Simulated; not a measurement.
**Isomers**

Structures of CH2OS2, singlet, relaxed at PBE0-D4/def2-TZVP (vibrations not checked; lower isomers may exist, and structures with a doubtful reference or unclear bonds are left out). Computed with an electronic-structure code (basis: def2-TZVPP); correlated methods freeze the cores. B3LYP uses VWN-RPA correlation.

(1) Rank them by CCSD(T) energy, lowest first, and give each one's height above the lowest. Links in brackets join atoms within 1.22 times the sum of their covalent radii (1.1 for two metals). (To be estimated.)
A.
a complex of H₂S₂ ([S][SH2]) + CO
```
6
angstrom
O 1.4017 -1.1914 0.8595
C 1.1194 -2.0266 0.1542
S -0.9603 -0.3132 -1.5871
S -0.5566 1.2506 -0.4705
H 0.4144 0.8791 0.4201
H -1.4626 1.2930 0.5506
```
B.
CH₂OS₂ ([O][CH][S][SH])
```
6
angstrom
O 1.1901 -1.9392 0.2275
C 0.7549 -0.8343 0.1599
S -0.5777 -0.3936 -0.9479
S -0.7604 1.6023 -0.5675
H 1.1072 0.0365 0.7477
H -1.7141 1.5283 0.3802
```
C.
CH₂OS₂ ([O][C]([SH])[SH])
```
6
angstrom
O -0.4463 -1.6167 -0.0742
C -0.2772 -0.4378 -0.0079
S 1.3109 0.3608 -0.0777
S -1.6454 0.6786 0.1738
H 1.9814 -0.7963 -0.2083
H -0.9234 1.8114 0.1942
```
D.
CH₂OS₂ ([SH][CH]1[O][S]1)
```
6
angstrom
C 0.3733 -0.0724 -0.1894
O -0.4862 -0.4890 0.8174
S 1.1612 -0.8239 1.1918
S 0.4108 -0.9741 -1.7171
H 0.4750 1.0066 -0.2816
H -0.4050 -0.1315 -2.3770
```

(2) Do PBE-D4, r2SCAN-D4, PBE0-D4, B3LYP-D4, wB97M-V, HF, MP2 give the same order? (Judge from chemistry; the calculation decides.)

T1 diagnostic: at most 0.018.

For scale, one of the runs: CCSD(T)/def2-TZVPP, 174 basis functions, launched by `dft run in.yaml --threads 2 --pin off --events-out ev --progress --plain --max-ram 4352MiB`. Hardware: 2 CPU threads of an Arm Neoverse V1, shared host. Wall time 47 s; peak host memory 1.5 GiB.

Results:

(1) The calculation gives: C (0.00 kcal/mol), B (4.90 kcal/mol), A (34.10 kcal/mol), D (44.56 kcal/mol). Heights count from the lowest.

(2) Computed: All do.
